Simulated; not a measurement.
# α-N2

The numbers are results of PBEsol (plane waves, PAW), not measurements.

Settings: plane-wave cutoff 520 eV, 4×4×4 k mesh, perturbation theory, scalar-relativistic PAW data made under PBE.

Cell: relaxed at this level.

high-frequency dielectric constant: 1.44
dielectric constant ε0 (ions relaxed): 1.45

Note: the cell comes from a level without a dispersion term, which matters for the spacing of layers, chains or molecules.

Cost on a shared machine: around 6 core-minutes (rough).

The program is an electronic-structure code.
